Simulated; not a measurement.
Job for the program: R-r2SCAN/def2-TZVPPD on CH3NO (SMILES NC=O) with ghost functions, monomers drawn apart or pushed together. Files ending in .json are basis or fitting sets from the Basis Set Exchange.

Input:
```yaml
crystal:
  periodic: [false, false, false]
  atoms:
    - {symbol: N, position_ang: [1.41364926, 1.02352445, 6.23234143]}
    - {symbol: C, position_ang: [0.28979411, 0.34309915, 6.55651117]}
    - {symbol: O, position_ang: [-0.45766960, -0.18221519, 5.76033280]}
    - {symbol: H, position_ang: [1.67239451, 1.11746175, 5.26253863]}
    - {symbol: H, position_ang: [1.99285206, 1.43825623, 6.94037770]}
    - {symbol: H, position_ang: [0.11211300, 0.30996439, 7.64653633]}
basis:
  gaussian:
    orbitals: def2-TZVPPD.json
    ghost_atoms:
      - {symbol: Ge, position_ang: [-0.15182131, -0.51402076, -0.00192693]}
      - {symbol: H, position_ang: [-1.49489666, 0.14345315, 0.32297864]}
      - {symbol: H, position_ang: [0.05049723, -0.53408449, -1.53086324]}
      - {symbol: H, position_ang: [-0.07597583, -1.94448337, 0.53690278]}
      - {symbol: H, position_ang: [0.99626272, 0.32648531, 0.59237580]}
hamiltonian:
  xc: {name: r2SCAN}
scf: {lower_state_search: off}
```

The log:

```
Functional definition: r2SCAN
[...]
these checks for a lower state are left out or cut short: stability, starts, cluster_reference, orbital_swaps, neighbouring_geometries, increment
integrals: 0.20 GiB planned
1290 factors; their error is unknown
mean field: 1.33 GiB planned
mean field evaluation 1: about -4615.3044 eV, gradient 6.4e1 eV
mean field evaluation 2: about -4597.7225 eV, gradient 1.1e2 eV
mean field evaluation 4: about -4622.5307 eV, gradient 9.3e0 eV
mean field evaluation 8: about -4622.6941 eV, gradient 2.2e-1 eV
mean field evaluation 16: about -4622.6822 eV, gradient 4.3e-5 eV
mean field -4622.68224547 eV, -169.8804391543 hartree, gradient 4.7e-6 eV, S^2 0.000000; 0 other end points of the search recorded, 0 dependent functions left out
reference -4622.68226041 eV, -169.8804397036 hartree; 12, 12 occupied and 275, 275 virtual orbitals, 1290 factors
Total energy: -4622.68226041 eV, -169.8804397036 hartree
Checks for a lower state left out: stability, starts, cluster_reference, orbital_swaps, neighbouring_geometries, increment
```

The run converged.

Cost: very roughly 6 core-seconds.
